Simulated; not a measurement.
The aim was a calculation of C$_{2}$H$_{6}$S, triplet, at the geometry of the source list (a higher spin typed on purpose: for a closed-shell molecule this is an excited state) with R2SCAN/def2-SV(P).

Here is a job for the program.
Input:
```yaml
crystal:
  periodic: [false, false, false]
  atoms:
    - {symbol: C, position_ang: [-0.79640000, 0.53010000, 0.05840000]}
    - {symbol: C, position_ang: [0.09700000, -0.67710000, -0.14880000]}
    - {symbol: S, position_ang: [1.71710000, -0.49070000, 0.67610000]}
    - {symbol: H, position_ang: [-1.76070000, 0.36040000, -0.41580000]}
    - {symbol: H, position_ang: [-0.34760000, 1.42080000, -0.37700000]}
    - {symbol: H, position_ang: [-0.95460000, 0.70670000, 1.11970000]}
    - {symbol: H, position_ang: [-0.33710000, -1.56940000, 0.30160000]}
    - {symbol: H, position_ang: [0.27990000, -0.86670000, -1.20670000]}
    - {symbol: H, position_ang: [2.10240000, 0.58600000, -0.00740000]}
basis:
  gaussian:
    orbitals: def2-SV_P_.json
hamiltonian:
  xc: r2scan
magnetization: {spin_polarized: true, initial_magnetization: 2}
total_charge: 0.5
```
The basis file holds def2-SV(P) in the JSON format of the Basis Set Exchange.

What the program printed (banner, timings and long lists left out):

```
Error: invalid value for `total_charge`: a molecule in open space takes a whole number
```

### Question
Why isn't this the intended calculation, and what should change?

### Answer
The charge isn't a whole number. The program stops before any SCF cycle: `Error: invalid value for 'total_charge': a molecule in open space takes a whole number`. Mend: a whole number.
```diff
 magnetization: {spin_polarized: true, initial_magnetization: 2}
-total_charge: 0.5
```
The mended run converges to -477.52886 Eh.
